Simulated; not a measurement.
in.yaml

```yaml
crystal:
  periodic: [false, false, false]
  atoms:
    - {symbol: Si, position_ang: [0.000000, 0.000000, 0.000000]}
    - {symbol: Li, position_ang: [0.000000, 0.000000, 2.193000]}
basis:
  gaussian: {orbitals: "6-31++G**"}
magnetization: {spin_polarized: true, initial_magnetization: 1}
correlation: {method: bccd_t, electrons: outside_noble_gas}
output: {forces: true}
```

```sh
$ dft run in.yaml --threads 1 --pin off --events-out ev --progress --plain --max-ram 2393MiB
```

Log:

```
372 factors; integrals over basis functions are off by at most 6.0e-4 eV
mean field evaluation 1: about -8061.2770 eV, gradient 4.0e0 eV
mean field evaluation 2: about -8061.3154 eV, gradient 4.1e0 eV
mean field evaluation 4: about -8061.5580 eV, gradient 3.6e-1 eV
mean field evaluation 8: about -8061.5649 eV, gradient 1.5e-2 eV
mean field evaluation 16: about -8061.5648 eV, gradient 2.2e-2 eV
mean field evaluation 32: about -8062.2343 eV, gradient 1.1e0 eV
mean field evaluation 64: about -8061.5534 eV, gradient 5.8e-1 eV
mean field evaluation 96: about -8061.5649 eV, gradient 3.0e-6 eV
mean field evaluation 128: about -8060.4456 eV, gradient 2.9e-1 eV
mean field evaluation 160: about -8062.0981 eV, gradient 2.3e-2 eV
...
cycle   7  -2.11733373 eV  change   -1.9e-4 eV  update   1.0e-4
cycle   8  -2.11741581 eV  change   -8.2e-5 eV  update   5.1e-5
cycle   9  -2.11742701 eV  change   -1.1e-5 eV  update   2.7e-5
cycle  10  -2.11743127 eV  change   -4.3e-6 eV  update   1.8e-5
cycle  11  -2.11743565 eV  change   -4.4e-6 eV  update   1.2e-5
cycle  12  -2.11744079 eV  change   -5.1e-6 eV  update   7.1e-6
cycle  13  -2.11744164 eV  change   -8.5e-7 eV  update   3.4e-6
cycle  14  -2.11744113 eV  change    5.1e-7 eV  update   1.5e-6
cycle  15  -2.11744101 eV  change    1.2e-7 eV  update   6.4e-7
cycle  16  -2.11744106 eV  change   -4.3e-8 eV  update   3.4e-7
perturbative correction -0.26564648 eV, -0.0097623282 hartree
WARN: in the space of 8 natural orbitals, full CI finds another state of this spin 0.500 eV below this run's state, or below the method's energy where it doesn't find this run's state
WARN: the results are in doubt because among natural orbitals full CI differs from the method by +1.176 eV
the calculation of the forces begins
Total energy: -8064.48119018 eV, -296.3642174376 hartree
Atom 0 at     0.000000     0.000000     0.000000 Å, force    -0.000000    -0.000000    -1.165127 eV/Å
Atom 1 at     0.000000     0.000000     2.193000 Å, force     0.000000    -0.000000     1.165127 eV/Å
Dipole moment:     0.000000    -0.000000     1.185882 e Å
In doubt: among natural orbitals full CI differs from the method by +1.176 eV
```

Forces (eV/Å):
```
Si   0.000  0.000 -1.165
Li   0.000  0.000  1.165
```

Ran on 1 thread of Arm Neoverse V1, shared host: 8.5 s wall, 0.15 GiB peak host memory.
